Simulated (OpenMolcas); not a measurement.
# C4H4 (1-buten-3-yne) at HF/def2-SVP (RICD fitting, fitting threshold 1e-06)

What is the vertical singlet–triplet gap of C4H4 (1-buten-3-yne) at HF/def2-SVP (RICD fitting, fitting threshold 1e-06)? 

Program for the calculation: OpenMolcas 26.06.

**1. The system as given**

The species is C4H4 (8 atoms), meant as a singlet with charge 0. SMILES: `C#CC=C`. The shape is that of a PBE0-D4/def2-TZVP optimisation.

Bond lengths: C1–C2 1.203 Å, C2–C3 1.418 Å, C3–C4 1.332 Å, C1–H5 1.064 Å, C3–H6 1.087 Å, C4–H7 1.083 Å, C4–H8 1.083 Å. Angles: C1–C2–C3 178.4°, C2–C3–C4 124.2°, C2–C1–H5 179.5°, C2–C3–H6 116.0°, C4–C3–H6 119.8°, C3–C4–H7 120.7°, C3–C4–H8 121.4°, H7–C4–H8 117.8°.

**2. Energy and forces at HF/def2-SVP (RICD fitting, fitting threshold 1e-06)**

job.input

```
* C4H4 Hartree-Fock

&GATEWAY
  BasLib=$CurrDir
  Coord
  8
  bohr
  C     -2.06246599     2.98614522    -1.69005766
  C     -0.65074609     1.57981104    -0.59545270
  C      1.05316327    -0.01885947     0.71607392
  C      0.84589811    -2.52516543     0.82000886
  H     -3.32075903     4.21633803    -2.66334221
  H      2.60729293     0.91791557     1.67866261
  H      2.21026147    -3.64579192     1.85433155
  H     -0.68264467    -3.51037415    -0.12020548
  Basis=def2-SVP
  Group=NoSym
  RICD
  CDThreshold=1e-06

&SEWARD

&SCF
  PrOrbitals=1 1

&ALASKA
```

The basis set def2-SVP is read from a file made from the Basis Set Exchange's data (not shown).

On the command line:

```sh
$ export MOLCAS_MEM=1860
$ pymolcas job.input > job.log
```

What it wrote:

```text
--- Start Module: gateway ---
[...]
--- Stop Module: gateway /rc=_RC_ALL_IS_WELL_ ---
[...]
      Basis functions           76
[...]
--- Start Module: scf ---
[...]
       Convergence after  12 Iterations
[...]
::    Total SCF energy                               -153.5956882772
[...]
      Total spin, S                                     0.0000000000
[...]
      Total electronic charge=   28.000000
      Total            charge=   -0.000000
[...]
      Dipole Moment (debye):
      Origin of the operator (angstrom)=   -0.0910    0.2260   -0.0838
                   X=  1.9277E-01               Y= -4.1421E-01               Z=  1.7120E-01           Total=  4.8789E-01
      Quadrupole Moment (debye*angstrom):
[...]
--- Stop Module: scf /rc=_RC_ALL_IS_WELL_ ---
[...]
--- Start Module: alaska ---
[...]
 *              Molecular gradients               *
 **************************************************
  Irreducible representation: a
 ------------------------------------------------------------------------------------------
                              X                       Y                       Z
 ------------------------------------------------------------------------------------------
  C1               -1.40557566378909E-02    1.45044136138424E-02   -1.09494987742549E-02
  C2                2.55885380362120E-02   -2.55094368717557E-02    1.98355801536576E-02
  C3               -1.25139007423387E-02    1.77050603115454E-02   -1.02121107994115E-02
  C4               -5.47028324893895E-04   -7.22991098438186E-03    3.32394543443693E-04
  H5                4.20652058252813E-04   -5.33214497328238E-04    3.39142950397386E-04
  H6                1.25279169192050E-03    1.08957897556916E-03    7.49759173970244E-04
  H7                6.30521377309456E-04   -1.47951991569251E-04    4.35257348383900E-04
  H8               -7.75817458633643E-04    1.21461444072324E-04   -5.30524596178639E-04
[...]
--- Stop Module: alaska /rc=_RC_ALL_IS_WELL_ ---
[...]
```

Wall time 4.2 s (1 thread of Arm Neoverse V1, shared host); peak memory 0.093 GiB.

**3. The triplet at the same level**

job.input

```
>>> EXPORT MOLCAS_PRINT=2
&GATEWAY
BASLIB=$CurrDir
COORD
8
bohr
C     -2.06246599     2.98614522    -1.69005766
C     -0.65074609     1.57981104    -0.59545270
C      1.05316327    -0.01885947     0.71607392
C      0.84589811    -2.52516543     0.82000886
H     -3.32075903     4.21633803    -2.66334221
H      2.60729293     0.91791557     1.67866261
H      2.21026147    -3.64579192     1.85433155
H     -0.68264467    -3.51037415    -0.12020548
BASIS=def2-SVP
GROUP=NoSym
RICD
CDTHRESHOLD=1e-06
&SEWARD
&SCF
UHF
SPIN=3
PRORBITALS=1 1
&ALASKA
```

The basis set def2-SVP is read from a file made from the Basis Set Exchange's data (not shown).

On the command line:

```sh
$ export MOLCAS_MEM=1860
$ pymolcas job.input > job.log
```

What it wrote:

```text
--- Start Module: gateway ---
[...]
--- Stop Module: gateway /rc=_RC_ALL_IS_WELL_ ---
[...]
      Basis functions           76
[...]
--- Start Module: scf ---
[...]
       Convergence after  23 Iterations
[...]
::    Total SCF energy                               -153.4932748457
[...]
      Total spin, S                                     1.0550495744
[...]
      Total electronic charge=   28.000000
      Total            charge=   -0.000000
[...]
      Dipole Moment (debye):
      Origin of the operator (angstrom)=   -0.0910    0.2260   -0.0838
                   X=  1.6105E-01               Y= -1.6237E-01               Z=  1.2510E-01           Total=  2.6068E-01
      Quadrupole Moment (debye*angstrom):
[...]
--- Stop Module: scf /rc=_RC_ALL_IS_WELL_ ---
[...]
--- Start Module: alaska ---
[...]
 *              Molecular gradients               *
 **************************************************
  Irreducible representation: a
 ------------------------------------------------------------------------------------------
                              X                       Y                       Z
 ------------------------------------------------------------------------------------------
  C1                2.77905053390706E-02   -2.52502105706824E-02    2.13094054003751E-02
  C2               -5.18886001150607E-02    4.48249389405746E-02   -3.95595535502011E-02
  C3                4.36580138667342E-03   -2.17458727093726E-01    2.41751089742359E-02
  C4                1.70248809066547E-02    1.97824357434521E-01   -7.75276375535361E-03
  H5                2.89142994247538E-04   -4.00799516910411E-04    2.35567629565114E-04
  H6                2.52480215573270E-03   -7.12750840137888E-04    1.77853659442762E-03
  H7                2.34474514508953E-03    5.64317117781599E-04    1.53811321406350E-03
  H8               -2.45127781238796E-03    6.08874528615910E-04   -1.72441450715666E-03
[...]
--- Stop Module: alaska /rc=_RC_ALL_IS_WELL_ ---
[...]
```

It took 6.6 s on 1 thread of Arm Neoverse V1, shared host; peak memory 0.093 GiB.

**4. Summary of results**

At HF/def2-SVP (RICD fitting, fitting threshold 1e-06):

| quantity | value |
| --- | --- |
| singlet: total energy | -153.59569 Eh |
| singlet: dipole moment | 0.49 D |
| singlet: HOMO energy | -9.41 eV |
| singlet: LUMO energy | 3.07 eV |
| singlet: HOMO–LUMO gap | 12.48 eV |
| singlet: largest force on an atom | 2.120 eV/Å |
| triplet: total energy | -153.49327 Eh |
| triplet: dipole moment | 0.26 D |
| triplet: HOMO energy (highest over α and β) | -6.86 eV |
| triplet: LUMO energy (lowest over α and β) | 0.67 eV |
| triplet: ⟨S²⟩ | 2.168 |
| triplet: largest force on an atom | 11.253 eV/Å |
| vertical energy of the triplet above the singlet | 2.787 eV |

In words: At this shape the triplet lies 2.79 eV (64 kcal/mol) above the singlet. The largest force (singlet) is 2.12 eV/Å: the shape isn't a stationary point for this species at this level. Mulliken charges (singlet) run from -0.31 on C1 to +0.17 on C2; they depend strongly on the basis. ⟨S²⟩ (triplet) is 2.17 where a pure triplet has 2.00: the reference is spin-contaminated.
